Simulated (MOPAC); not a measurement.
# C2H2Cl2 (trans-1,2-dichloroethylene): a chain of runs

Aim: energy and gradient (PM6), then energy and gradient (PM6), then energy and forces (PM6), then energy and forces (PM6), then energy and forces (PM6), then energy and gradient (PM6), then energy and gradient (PM6) of C2H2Cl2 (trans-1,2-dichloroethylene). The setting varied is the surface segments. 

Program for the calculation: MOPAC 23.2.5.

**1. The molecule**

The species is C2H2Cl2 (6 atoms), meant as a singlet with charge 0. SMILES: `Cl/C=C/Cl`. The shape is that of a PBE0-D4/def2-TZVP optimisation.

Bond lengths: Cl1–C2 1.714 Å, C2–C3 1.322 Å, C3–Cl4 1.714 Å, C2–H5 1.082 Å, C3–H6 1.082 Å. Angles: Cl1–C2–C3 121.7°, C2–C3–Cl4 121.7°, Cl1–C2–H5 114.9°, C3–C2–H5 123.4°, C2–C3–H6 123.4°, Cl4–C3–H6 114.9°.

**2. Energy and forces at PM6 (COSMO water, surface segments 12) (run 1)**

File calc.mop:

```
PM6 DISP NSPA=12 GRADIENTS EPS=78.4 1SCF THREADS=1 AUX(PRECISION=6)
C2H2Cl2 charge 0

Cl    0.000000  0    0.000000  0    0.000000  0   0   0   0
C     1.713864  1    0.000000  0    0.000000  0   1   0   0
C     1.322191  1  121.691340  1    0.000000  0   2   1   0
Cl    1.713839  1  121.692940  1 -179.999610  1   3   2   1
H     1.081631  1  123.374670  1    0.000100  1   2   3   4
H     1.081631  1  123.371880  1 -179.999300  1   3   2   5
```

The run is started by

```sh
$ mopac calc.mop
```

calc.out:

```text
MOPAC v23.2.5
PM6 CALCULATION RESULTS
[...]
           Empirical Formula: C2 H2 Cl2  =     6 atoms
      MOLECULAR POINT GROUP   :   C2h
[...]
     SCF FIELD WAS ACHIEVED
[...]
     *    WARNING - An energy term is incorrect or missing!
     *    FINAL HEAT OF FORMATION     =     -3.31389 KCAL/MOL
     *    SUM OF CONTRIBUTIONS TO HoF =     -3.39347 KCAL/MOL
     *                     DIFFERENCE =      0.07958 KCAL/MOL
          VAN DER WAALS AREA      =        112.19 SQUARE ANGSTROMS
          TOTAL ENERGY            =       -780.71693 EV
          ELECTRONIC ENERGY       =       -597.47449 EV
          CORE-CORE REPULSION     =       -183.24244 EV
          DIELECTRIC ENERGY       =         -0.11568 EV
          COSMO AREA              =        112.19 SQUARE ANGSTROMS
          COSMO VOLUME            =         96.75 CUBIC ANGSTROMS
          GRADIENT NORM           =         50.01269          =       20.41759 PER ATOM
[...]
          NO. OF FILLED LEVELS    =         12
[...]
                             CARTESIAN COORDINATES
   1   Cl        0.000000000     0.000000000     0.000000000
   2    C        1.713864000     0.000000000     0.000000000
   3    C        2.408467851     1.125039791     0.000000000
   4   Cl        4.122306850     1.125087650    -0.000009926
   5    H        2.169851325    -0.980816588    -0.000004572
   6    H        1.952432766     2.105834173     0.000015608
           Empirical Formula: C2 H2 Cl2  =     6 atoms
      MOLECULAR POINT GROUP   :   C2h
[...]
              NET ATOMIC CHARGES AND DIPOLE CONTRIBUTIONS
  ATOM NO.   TYPE          CHARGE      No. of ELECS.   s-Pop       p-Pop       d-Pop
    1         Cl          -0.074166        7.0742     1.98844     5.07921     0.00652
    2          C          -0.132801        4.1328     1.12752     3.00529
    3          C          -0.133256        4.1333     1.12754     3.00572
    4         Cl          -0.073964        7.0740     1.98843     5.07901     0.00652
    5          H           0.207018        0.7930     0.79298
    6          H           0.207169        0.7928     0.79283
 DIPOLE           X         Y         Z       TOTAL
 POINT-CHG.     0.001     0.000     0.000     0.001
 HYBRID         0.000    -0.000    -0.002     0.002
 SUM            0.001     0.000    -0.002     0.002
[...]
 * JOB ENDED NORMALLY *
[...]
```

Run time: 0.04 s. Hardware: 1 thread of Arm Neoverse N1, shared host.

**3. Energy and forces at PM6 (COSMO water, surface segments 32) (run 2)**

File job.mop:

```
1SCF NSPA=32 DISP GRADIENTS EPS=78.4 PM6 AUX(PRECISION=9) THREADS=1
C2H2Cl2 charge 0

Cl    0.000000  0    0.000000  0    0.000000  0   0   0   0
C     1.713864  1    0.000000  0    0.000000  0   1   0   0
C     1.322191  1  121.691340  1    0.000000  0   2   1   0
Cl    1.713839  1  121.692940  1 -179.999610  1   3   2   1
H     1.081631  1  123.374670  1    0.000100  1   2   3   4
H     1.081631  1  123.371880  1 -179.999300  1   3   2   5
```

The run is started by

```sh
$ mopac job.mop
```

job.out:

```text
MOPAC v23.2.5
PM6 CALCULATION RESULTS
[...]
           Empirical Formula: C2 H2 Cl2  =     6 atoms
      MOLECULAR POINT GROUP   :   C2h
[...]
     SCF FIELD WAS ACHIEVED
[...]
     *    WARNING - An energy term is incorrect or missing!
     *    FINAL HEAT OF FORMATION     =     -2.90918 KCAL/MOL
     *    SUM OF CONTRIBUTIONS TO HoF =     -2.98876 KCAL/MOL
     *                     DIFFERENCE =      0.07958 KCAL/MOL
          VAN DER WAALS AREA      =        112.19 SQUARE ANGSTROMS
          TOTAL ENERGY            =       -780.69938 EV
          ELECTRONIC ENERGY       =       -600.63787 EV
          CORE-CORE REPULSION     =       -180.06151 EV
          DIELECTRIC ENERGY       =         -0.09502 EV
          COSMO AREA              =        112.19 SQUARE ANGSTROMS
          COSMO VOLUME            =         96.75 CUBIC ANGSTROMS
          GRADIENT NORM           =         49.89703          =       20.37037 PER ATOM
[...]
          NO. OF FILLED LEVELS    =         12
[...]
                             CARTESIAN COORDINATES
   1   Cl        0.000000000     0.000000000     0.000000000
   2    C        1.713864000     0.000000000     0.000000000
   3    C        2.408467851     1.125039791     0.000000000
   4   Cl        4.122306850     1.125087650    -0.000009926
   5    H        2.169851325    -0.980816588    -0.000004572
   6    H        1.952432766     2.105834173     0.000015608
           Empirical Formula: C2 H2 Cl2  =     6 atoms
      MOLECULAR POINT GROUP   :   C2h
[...]
              NET ATOMIC CHARGES AND DIPOLE CONTRIBUTIONS
  ATOM NO.   TYPE          CHARGE      No. of ELECS.   s-Pop       p-Pop       d-Pop
    1         Cl          -0.070136        7.0701     1.98843     5.07519     0.00652
    2          C          -0.135158        4.1352     1.12727     3.00789
    3          C          -0.134708        4.1347     1.12727     3.00744
    4         Cl          -0.070053        7.0701     1.98843     5.07510     0.00652
    5          H           0.205045        0.7950     0.79496
    6          H           0.205010        0.7950     0.79499
 DIPOLE           X         Y         Z       TOTAL
 POINT-CHG.     0.002     0.001     0.000     0.002
 HYBRID        -0.000    -0.000     0.001     0.001
 SUM            0.002     0.001     0.001     0.002
[...]
 * JOB ENDED NORMALLY *
[...]
```

It took 0.04 s on 1 thread of Arm Neoverse N1, shared host.

Runs 3 to 6 aren't shown in full; the table further down has their settings and results.

**4. Energy and gradient at PM6 (COSMO water, surface segments 252) (run 7)**

File mol.mop:

```
PM6 NSPA=252 EPS=78.4 DISP GRADIENTS 1SCF AUX(PRECISION=6) T=10M THREADS=1


Cl    0.000000  0    0.000000  0    0.000000  0   0   0   0
C     1.713864  1    0.000000  0    0.000000  0   1   0   0
C     1.322191  1  121.691340  1    0.000000  0   2   1   0
Cl    1.713839  1  121.692940  1 -179.999610  1   3   2   1
H     1.081631  1  123.374670  1    0.000100  1   2   3   4
H     1.081631  1  123.371880  1 -179.999300  1   3   2   5
```

The run is started by

```sh
$ mopac mol.mop
```

mol.out:

```text
MOPAC v23.2.5
PM6 CALCULATION RESULTS
[...]
           Empirical Formula: C2 H2 Cl2  =     6 atoms
      MOLECULAR POINT GROUP   :   C2h
[...]
     SCF FIELD WAS ACHIEVED
[...]
     *    WARNING - An energy term is incorrect or missing!
     *    FINAL HEAT OF FORMATION     =     -2.71740 KCAL/MOL
     *    SUM OF CONTRIBUTIONS TO HoF =     -2.79698 KCAL/MOL
     *                     DIFFERENCE =      0.07958 KCAL/MOL
          VAN DER WAALS AREA      =        112.19 SQUARE ANGSTROMS
          TOTAL ENERGY            =       -780.69106 EV
          ELECTRONIC ENERGY       =       -605.03267 EV
          CORE-CORE REPULSION     =       -175.65839 EV
          DIELECTRIC ENERGY       =         -0.08556 EV
          COSMO AREA              =        112.19 SQUARE ANGSTROMS
          COSMO VOLUME            =         96.75 CUBIC ANGSTROMS
          GRADIENT NORM           =         49.89777          =       20.37068 PER ATOM
[...]
          NO. OF FILLED LEVELS    =         12
[...]
                             CARTESIAN COORDINATES
   1   Cl        0.000000000     0.000000000     0.000000000
   2    C        1.713864000     0.000000000     0.000000000
   3    C        2.408467851     1.125039791     0.000000000
   4   Cl        4.122306850     1.125087650    -0.000009926
   5    H        2.169851325    -0.980816588    -0.000004572
   6    H        1.952432766     2.105834173     0.000015608
           Empirical Formula: C2 H2 Cl2  =     6 atoms
      MOLECULAR POINT GROUP   :   C2h
[...]
              NET ATOMIC CHARGES AND DIPOLE CONTRIBUTIONS
  ATOM NO.   TYPE          CHARGE      No. of ELECS.   s-Pop       p-Pop       d-Pop
    1         Cl          -0.069265        7.0693     1.98840     5.07434     0.00652
    2          C          -0.134151        4.1342     1.12694     3.00721
    3          C          -0.134130        4.1341     1.12694     3.00719
    4         Cl          -0.069205        7.0692     1.98840     5.07429     0.00652
    5          H           0.203373        0.7966     0.79663
    6          H           0.203378        0.7966     0.79662
 DIPOLE           X         Y         Z       TOTAL
 POINT-CHG.     0.001     0.000     0.000     0.001
 HYBRID        -0.000    -0.000     0.000     0.000
 SUM            0.001     0.000     0.000     0.001
[...]
 * JOB ENDED NORMALLY *
[...]
```

Wall time 0.06 s (1 thread of Arm Neoverse N1, shared host).

**5. Overview of the runs**

```
run                                    level  surface segments  heat of formation (kcal/mol)  dipole moment (D)  HOMO energy (eV)  LUMO energy (eV)  wall time
  1   PM6 (COSMO water, surface segments 12)                12                         -3.31               0.00            -10.02             -0.03     0.04 s
  2   PM6 (COSMO water, surface segments 32)                32                         -2.91               0.00            -10.00             -0.01     0.04 s
  3   PM6 (COSMO water, surface segments 42)                42                         -2.87               0.00            -10.00             -0.01     0.04 s
  4   PM6 (COSMO water, surface segments 92)                92                         -2.75               0.00             -9.99             -0.01     0.04 s
  5  PM6 (COSMO water, surface segments 122)               122                         -2.72               0.00             -9.99             -0.01     0.04 s
  6  PM6 (COSMO water, surface segments 162)               162                         -2.71               0.00             -9.99              0.00     0.04 s
  7  PM6 (COSMO water, surface segments 252)               252                         -2.72               0.00             -9.99              0.00     0.06 s
```

Convergence of the heat of formation of singlet C2H2Cl2 with the surface segments, against the last point:

```
surface segments  from the last (mEh)  wall time
              12               -0.951     0.04 s
              32               -0.306     0.04 s
              42               -0.248     0.04 s
              92               -0.060     0.04 s
             122               +0.002     0.04 s
             162               +0.011     0.04 s
             252               +0.000     0.06 s
```

Convergence of the HOMO energy of singlet C2H2Cl2 with the surface segments, against the last point:

```
surface segments  from the last (eV)  wall time
              12             -0.0330     0.04 s
              32             -0.0120     0.04 s
              42             -0.0090     0.04 s
              92             -0.0040     0.04 s
             122             -0.0040     0.04 s
             162             -0.0020     0.04 s
             252             +0.0000     0.06 s
```

**6. Results**

```
                     quantity          value
     run 7, PM6: total energy   -28.68987 Eh
    run 7, PM6: dipole moment         0.00 D
      run 7, PM6: HOMO energy       -9.99 eV
      run 7, PM6: LUMO energy        0.00 eV
    run 7, PM6: HOMO–LUMO gap        9.99 eV
run 7, PM6: heat of formation  -2.7 kcal/mol
```

What this shows: For the heat of formation of singlet C2H2Cl2 to stay within 0.5 mEh of the last point, 32 is the first point of the series from which all later ones do (0.04 s against 0.06 s). For the HOMO energy of singlet C2H2Cl2 to stay within 0.02 eV of the last point, 32 is the first point of the series from which all later ones do (0.04 s against 0.06 s). For the HOMO energy of singlet C2H2Cl2 to stay within 0.005 eV of the last point, 92 is the first point of the series from which all later ones do (0.04 s against 0.06 s). Over the runs the total energy spans 0.026 eV. All runs together took 0.3 s, the longest 0.06 s.
